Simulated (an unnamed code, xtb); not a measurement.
Breaking the Si1–H2 bond in H3Si (SMILES [SiH3]) (multiplicity 2 held, fragments rigid). Energies count from the point at 1.483 Å.
Geometry at that point (charge 0, multiplicity 2):
```xyz
4

Si    -0.0004     0.0000     0.0803
H     -0.5743     1.2882    -0.3781
H      1.4056    -0.1454    -0.3678
H     -0.8258    -1.1433    -0.3782
```

Restricted levels (R-, RO-) in cc, def2 and unpolarised 6-31G sets keep to the state of the molecule at rest. Unrestricted levels (U-) break spin symmetry where that is lower. Active spaces are followed from a long bond inwards. Left out are points that failed, MP2 points that dive below the minimum, coupled-cluster points behind a jump of the amplitudes or a sharp parting from full CI or MRCI, small-basis points behind a change of solution, and semi-empirical points at long bonds. Levels need not reach the same state.

Correlated levels freeze the cores.

Programs: unnamed code (Gaussian orbitals); xtb for the GFN methods. Values without a source in brackets are computed. The GFN methods have no spin term and hold the electronic entropy of 300 K.

Energies in kJ/mol.

```json
[
 {"R (Å)": "1.186", "GFN2-xTB": "147", "RO-PBE/cc-pV(T+d)Z": "126", "U-MP2/cc-pV(T+d)Z": "119", "FIC-MRCISD+Q on CASSCF(3,3)/cc-pV(T+d)Z": "121"},
 {"R (Å)": "1.335", "GFN2-xTB": "18", "RO-PBE/cc-pV(T+d)Z": "27", "U-MP2/cc-pV(T+d)Z": "22", "FIC-MRCISD+Q on CASSCF(3,3)/cc-pV(T+d)Z": "23"},
 {"R (Å)": "1.483", "GFN2-xTB": "0", "RO-PBE/cc-pV(T+d)Z": "0", "U-MP2/cc-pV(T+d)Z": "0", "FIC-MRCISD+Q on CASSCF(3,3)/cc-pV(T+d)Z": "0"},
 {"R (Å)": "1.631", "GFN2-xTB": "19", "RO-PBE/cc-pV(T+d)Z": "12", "U-MP2/cc-pV(T+d)Z": "18", "FIC-MRCISD+Q on CASSCF(3,3)/cc-pV(T+d)Z": "16"},
 {"R (Å)": "1.779", "GFN2-xTB": "49", "RO-PBE/cc-pV(T+d)Z": "44", "U-MP2/cc-pV(T+d)Z": "56", "FIC-MRCISD+Q on CASSCF(3,3)/cc-pV(T+d)Z": "51"},
 {"R (Å)": "2.002", "GFN2-xTB": "101", "RO-PBE/cc-pV(T+d)Z": "105", "U-MP2/cc-pV(T+d)Z": "128", "FIC-MRCISD+Q on CASSCF(3,3)/cc-pV(T+d)Z": "116"},
 {"R (Å)": "2.224", "GFN2-xTB": "153", "RO-PBE/cc-pV(T+d)Z": "169", "U-MP2/cc-pV(T+d)Z": "217", "FIC-MRCISD+Q on CASSCF(3,3)/cc-pV(T+d)Z": "182"},
 {"R (Å)": "2.595", "GFN2-xTB": "223", "RO-PBE/cc-pV(T+d)Z": "260", "U-MP2/cc-pV(T+d)Z": "303", "FIC-MRCISD+Q on CASSCF(3,3)/cc-pV(T+d)Z": "268"},
 {"R (Å)": "2.966", "GFN2-xTB": "267", "RO-PBE/cc-pV(T+d)Z": "324", "U-MP2/cc-pV(T+d)Z": "330", "FIC-MRCISD+Q on CASSCF(3,3)/cc-pV(T+d)Z": "319"},
 {"R (Å)": "3.411", "GFN2-xTB": "295", "RO-PBE/cc-pV(T+d)Z": "334", "U-MP2/cc-pV(T+d)Z": "340", "FIC-MRCISD+Q on CASSCF(3,3)/cc-pV(T+d)Z": "327"},
 {"R (Å)": "4.004", "GFN2-xTB": "309", "RO-PBE/cc-pV(T+d)Z": "336", "U-MP2/cc-pV(T+d)Z": "343", "FIC-MRCISD+Q on CASSCF(3,3)/cc-pV(T+d)Z": "327"},
 {"R (Å)": "4.745", "GFN2-xTB": "left out", "RO-PBE/cc-pV(T+d)Z": "337", "U-MP2/cc-pV(T+d)Z": "344", "FIC-MRCISD+Q on CASSCF(3,3)/cc-pV(T+d)Z": "327"}
]
```

Doubts at one or more of the structures used: a restricted determinant that unrestricted orbitals would lower (RO-PBE/cc-pV(T+d)Z); a spin-contaminated determinant (U-MP2/cc-pV(T+d)Z).

The unnamed code is a quantum-chemistry and plane-wave program.
